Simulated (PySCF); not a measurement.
C3H5F: full NMR table

```
Formula                               : C3H5F
SMILES                                : FC1CC1
Point group of the computed structure : Cs
Degrees of unsaturation               : 1
Carbon signals                        : 2
Proton signals                        : 3
```

Molfile (atoms numbered from 1):
```
C3H5F
     RDKit          3D

  9  9  0  0  0  0  0  0  0  0999 V2000
    1.6430   -0.4189    0.9047 F   0  0  0  0  0  0  0  0  0  0  0  0
    0.8131   -0.1087   -0.1334 C   0  0  0  0  0  0  0  0  0  0  0  0
   -0.5720   -0.6610   -0.1083 C   0  0  0  0  0  0  0  0  0  0  0  0
   -0.3351    0.8034    0.1395 C   0  0  0  0  0  0  0  0  0  0  0  0
    1.3828   -0.0448   -1.0518 H   0  0  0  0  0  0  0  0  0  0  0  0
   -1.0140   -0.9722   -1.0416 H   0  0  0  0  0  0  0  0  0  0  0  0
   -0.8437   -1.2728    0.7374 H   0  0  0  0  0  0  0  0  0  0  0  0
   -0.6104    1.5168   -0.6211 H   0  0  0  0  0  0  0  0  0  0  0  0
   -0.4502    1.1641    1.1496 H   0  0  0  0  0  0  0  0  0  0  0  0
  1  2  1  0
  2  3  1  0
  3  4  1  0
  4  2  1  0
  2  5  1  0
  3  6  1  0
  3  7  1  0
  4  8  1  0
  4  9  1  0
M  END
```

- shieldings: GIAO PBE0/pcSseg-1
- GFN2-xTB structure
- B3LYP/pcJ-1 coupling constants
- program: PySCF 2.14
- one averaged value for each set of equivalent atoms, relativity neglected, gas phase, single conformer

References, each an isolated molecule treated in the same way: TMS for ¹H (31.72 ppm), ¹³C (186.93 ppm); CFCl3 for ¹⁹F (170.95 ppm).

```tsv
carbon	δC, type	δH (multiplicity, J in Hz)	HMBC from (abs. J ≥ 3 Hz)	span of the C tensor (ppm)
C2	71.1, CH	4.59 (dtt, 70.1, 6.8, 2.6)	H7/H9	148
C3/C4	6.8, CH2	H6 0.46 (m); H7 0.90 (m)	–	66
```

Other nuclei:
```
atoms  nucleus                environment  δ (ppm)  σ (ppm)
   F1      ¹⁹F  fluorine on an sp3 carbon   -237.5    408.5
```

Selected couplings (Hz, signed; the shortest-range and largest first, 30 at most; isotopes ¹⁹F, ¹³C, ¹H): ¹J(F1,C2) -282.3, ¹J(C2,H5) 202.8, ¹J(C3,H7) 169.3, ¹J(C3,H6) 165.9, ¹J(C2,C3) 17.8, ²J(F1,H5) 70.1, ²J(F1,C3) 8.5, ²J(H6,H7) -8.1, ³J(F1,H7) 20.0, ³J(H6,H9) 8.6, ³J(F1,H6) 8.2, ³J(H5,H6) 6.8, ³J(H5,H7) 2.6.

Carbon types of the structure: 1 × CH, 2 × CH2, which accounts for all hydrogens. δC 71.1, 6.8: three-membered-ring carbon. δH 4.59, 0.90, 0.46: hydrogen on a three-membered-ring carbon.

Common functionals overestimate the size of one-bond C–F couplings by tens of Hz; these are unscaled. Multiplet labels drop couplings under 1 Hz and merge nearly equal ones. Couplings among chemically equivalent protons are left out too, so labels in AA′BB′ or AA′XX′ sets are apparent multiplicities. Unscaled 3J(H,H) at this level run about 10 % above measured values. Shifts are as computed. Against solution values, carbons near 30 ppm lie about +3 ppm off and those near 130 ppm about +5 ppm. Of 1211 compounds with measured shifts, 218 miss one by over three times the rms of a fit or turn the order of signals round; such compounds aren't used in these exercises. Unscaled 19F shifts against computed CFCl3 carry errors that often reach 10 to 50 ppm.

Wall times with 9 atoms in the input: PBE0/pcSseg-1 NMR shielding, 6.7 s; B3LYP/pcJ-1 indirect spin-spin coupling, 18 s. They ran on one thread (processor not recorded). Each time covers all that its run computed.
